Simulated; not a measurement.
One start relaxed at several levels (unnamed code in def2-TZVP; the program runs unrestricted): [fluorine]+, multiplicity 2.

```xyz
2

F      0.6744     0.0197    -0.0075
F     -0.6744    -0.0197     0.0075
```
Charge +1, spin multiplicity 2.

Bonds are judged by distance (1.2 times the sum of covalent radii, 1.32 for bridging hydrogen, 1.5 where pieces are held stiffly; atoms across a flat four-ring of two O, N, S or halogen bridges, and doubly bridged s-block atoms, are not joined).

The multiplicity alone is fixed; the levels may sit in different spatial states. CCSD(T) was run as well and is left out as doubtful (T1 = 0.091).

```csv
level,first stationary point,lowering from it (kcal/mol),final structure,point group,F–F bonds (Å),lowest mode (cm⁻¹),"rough cost (core-s, shared machine)"
PBE,minimum,0.0,same bonds,D∞h,1.316,1152,7
r2SCAN,minimum,0.0,same bonds,D∞h,1.298,1218,10
B3LYP (VWN5),minimum,0.0,same bonds,D∞h,1.293,1234,9
PBE0,minimum,0.0,same bonds,D∞h,1.273,1304,8
```

No other multiplicity that converged ends lower. At the end point <S²> = 0.75.
